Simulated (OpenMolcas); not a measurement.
# [CF2]+ (SMILES F[C+]F) at 6 levels

Wanted: a comparison of 6 runs (UHF/STO-3G, UHF/3-21G, UHF/cc-pVTZ, UBHLYP/cc-pVTZ, UBLYP/cc-pVTZ, UPBE0/cc-pVTZ) of [CF2]+. 

The results are computed with OpenMolcas 26.06.

## Step 1: The system as given

The species is [CF2]+ (3 atoms), meant as a doublet with charge +1. SMILES: `F[C+]F`. The C2–F3 distance was set to 2.185 Å, away from the relaxed value. At this shape a bond of the SMILES string is far longer than usual.

Bond lengths: F1–C2 1.214 Å. A long bond or contact: C2–F3 2.185 Å.

## Step 2: A single-point energy at UHF/STO-3G (run 1)

File job.input:

```
* CF2 Hartree-Fock
&gateway
baslib=$CurrDir
coord
3
angstrom
F        1.123558       1.397197       0.772792
C        1.020158       0.202857       0.583872
F       -0.654830      -0.751620      -0.443470
basis=STO-3G
group=NoSym
&seward
&scf
uhf
charge=1
spin=2
thresholds=1e-10 1e-07 1e-07 1e-05
prorbitals=1 2
```

The basis set STO-3G is read from a file made from the Basis Set Exchange's data (not shown).

The run is started by

```bash
$ export MOLCAS_MEM=1860
$ pymolcas job.input > job.log
```

Output:

```text
--- Start Module: gateway ---
[...]
--- Stop Module: gateway /rc=_RC_ALL_IS_WELL_ ---
--- Start Module: seward ---
[...]
      Basis functions           15
--- Stop Module: seward /rc=_RC_ALL_IS_WELL_ ---
--- Start Module: scf ---
[...]
       Convergence after  31 Iterations
[...]
::    Total SCF energy                               -233.0367852710
[...]
      Total spin, S                                     0.5084277186
[...]
      Total electronic charge=   23.000000
      Total            charge=    1.000000
[...]
      Dipole Moment (debye):
      Origin of the operator (angstrom)=    0.4230    0.2940    0.2653
                   X=  2.1055E+00               Y=  1.2392E+00               Z=  1.2958E+00           Total=  2.7655E+00
      Center of Charge (angstrom)
[...]
--- Stop Module: scf /rc=_RC_ALL_IS_WELL_ ---
[...]
```

It took 2.7 s on 1 thread of Intel Xeon Platinum 8259CL at 2.50GHz (Skylake/Cascade Lake), shared host; peak memory 0.37 GiB.

## Step 3: The energy at UHF/3-21G (run 2)

File run.inp:

```
* CF2 Hartree-Fock
&GATEWAY
BasLib=$CurrDir
BasisSet
F.3-21G....
F1 1.123558 1.397197 0.772792 angstrom
F3 -0.654830 -0.751620 -0.443470 angstrom
End of Basis
BasisSet
C.3-21G....
C2 1.020158 0.202857 0.583872 angstrom
End of Basis
&SEWARD
&SCF
UHF
Charge=1
Spin=2
Thresholds=1e-10 1e-07 1e-07 1e-05
PrOrbitals=1 2
```

The basis set 3-21G is read from a file made from the Basis Set Exchange's data (not shown).

The run is started by

```bash
$ export MOLCAS_MEM=1860
$ pymolcas run.inp > run.log
```

Output:

```text
--- Start Module: gateway ---
[...]
--- Stop Module: gateway /rc=_RC_ALL_IS_WELL_ ---
--- Start Module: seward ---
[...]
      Basis functions           27
--- Stop Module: seward /rc=_RC_ALL_IS_WELL_ ---
--- Start Module: scf ---
[...]
       Convergence after  40 Iterations
[...]
::    Total SCF energy                               -234.9249775162
[...]
      Total spin, S                                     0.5021931042
[...]
      Total electronic charge=   23.000000
      Total            charge=    1.000000
[...]
      Dipole Moment (debye):
      Origin of the operator (angstrom)=    0.4230    0.2940    0.2653
                   X=  2.1995E+00               Y=  6.0425E-01               Z=  1.2773E+00           Total=  2.6143E+00
      Center of Charge (angstrom)
[...]
--- Stop Module: scf /rc=_RC_ALL_IS_WELL_ ---
[...]
```

Wall time 3.6 s (1 thread of Intel Xeon Platinum 8259CL at 2.50GHz (Skylake/Cascade Lake), shared host); peak memory 0.37 GiB.

Runs 3 to 5 aren't shown in full; the table further down has their settings and results.

## Step 4: The energy at UPBE0/cc-pVTZ (run 6)

File input.xyz:

```xyz
3

F      1.123558     1.397197     0.772792
C      1.020158     0.202857     0.583872
F     -0.654830    -0.751620    -0.443470
```

File calc.inp:

```
* CF2 Kohn-Sham DFT

&GATEWAY
  BasLib=$CurrDir
  Coord=input.xyz
  Basis=cc-pVTZ
  Group=NoSym

&SEWARD
  GridInput
  Grid=UltraFine
  End of Grid

&SCF
  UHF
  Charge=1
  Spin=2
  KSDFT=PBE0
  Thresholds=1e-10 1e-07 1e-07 1e-05
  PrOrbitals=1
```

The basis set cc-pVTZ is read from a file made from the Basis Set Exchange's data (not shown).

The run is started by

```bash
$ export MOLCAS_MEM=1860
$ pymolcas calc.inp > calc.log
```

Output:

```text
--- Start Module: gateway ---
[...]
--- Stop Module: gateway /rc=_RC_ALL_IS_WELL_ ---
--- Start Module: seward ---
[...]
      Basis functions           90
--- Stop Module: seward /rc=_RC_ALL_IS_WELL_ ---
[...]
--- Start Module: scf ---
[...]
       Convergence after  29 Iterations
[...]
::    Total KS-DFT energy                            -237.0179090872
[...]
      Total spin, S                                     0.5016602862
[...]
      Total electronic charge=   23.000000
      Total            charge=    1.000000
[...]
      Dipole Moment (debye):
      Origin of the operator (angstrom)=    0.4230    0.2940    0.2653
                   X=  2.0628E+00               Y=  1.1378E+00               Z=  1.2610E+00           Total=  2.6720E+00
      Center of Charge (angstrom)
[...]
--- Stop Module: scf /rc=_RC_ALL_IS_WELL_ ---
[...]
```

Wall time 55 s (1 thread of Intel Xeon Platinum 8259CL at 2.50GHz (Skylake/Cascade Lake), shared host); peak memory 0.49 GiB.

## Step 5: The series

```csv
run,level,integration grid,energy (Eh),HOMO energy (eV),LUMO energy (eV),⟨S²⟩,wall time
1,UHF/STO-3G,–,-233.036785,-19.28,-5.97,0.767,2.7 s
2,UHF/3-21G,–,-234.924978,-23.49,-8.02,0.754,3.6 s
3,UHF/cc-pVTZ,–,-236.291232,-24.04,-7.57,0.754,21 s
4,UBHLYP/cc-pVTZ,UltraFine,-237.169063,-20.85,-11.18,0.753,51 s
5,UBLYP/cc-pVTZ,UltraFine,-237.248546,-16.91,-15.92,0.754,51 s
6,UPBE0/cc-pVTZ,UltraFine,-237.017909,-18.88,-13.34,0.753,55 s
```

## Step 6: Outcome

| quantity | value |
| --- | --- |
| run 6: total energy | -237.01791 Eh |
| run 6: HOMO energy (highest over α and β) | -18.88 eV |
| run 6: LUMO energy (lowest over α and β) | -13.34 eV |
| run 6: ⟨S²⟩ | 0.753 |

In words: Totals of different functionals can't be ranked against each other. In run 1 the basis is minimal, so the values are rough. All runs together took 3.1 min, the longest 55 s.
